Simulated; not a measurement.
One group Y is varied and pulled off as a radical: Y-Sn(N(CH3)2)3. Isolated molecules, 0 K electronic values unless said otherwise. Each species was relaxed from one start; no search for lower structures was made at this level. In the def2 sets, heavy atoms carry core potentials. Strings in code marks are SMILES.

Quantity: electronic energy of homolysis of the metal–ligand bond (relaxed doublet parts, no counterpoise, zero-point or spin–orbit term), in kcal/mol. HF references are unrestricted for open shells and restricted for singlets. In def2-SVP and cc-pVDZ the basis set superposition error makes bonds too strong.

A: allyl: `[N](C)(C)[Sn]([N](C)C)([CH2]C=C)[N](C)C`
B: trifluoromethyl: `C[N](C)[Sn]([N](C)C)([N](C)C)[C](F)(F)F`
C: isopropyl: `C[CH](C)[Sn]([N](C)C)([N](C)C)[N](C)C`
D: methyl: `C[N](C)[Sn]([CH3])([N](C)C)[N](C)C`
E: ethyl: `C[N]([Sn]([N](C)C)([CH2]C)[N](C)C)C`
F: vinyl: `C=[CH][Sn]([N](C)C)([N](C)C)[N](C)C`

Question: Order them by electronic energy of homolysis of the metal–ligand bond (relaxed doublet parts, no counterpoise, zero-point or spin–orbit term) (lowest first) at the level frozen-core CCSD(T)/def2-SVP // PBE0-D3(BJ)/def2-SVP.

Answer: A (48.4 kcal/mol), C (58.6 kcal/mol), B (59.2 kcal/mol), E (60.5 kcal/mol), D (63.5 kcal/mol), F (71.5 kcal/mol)
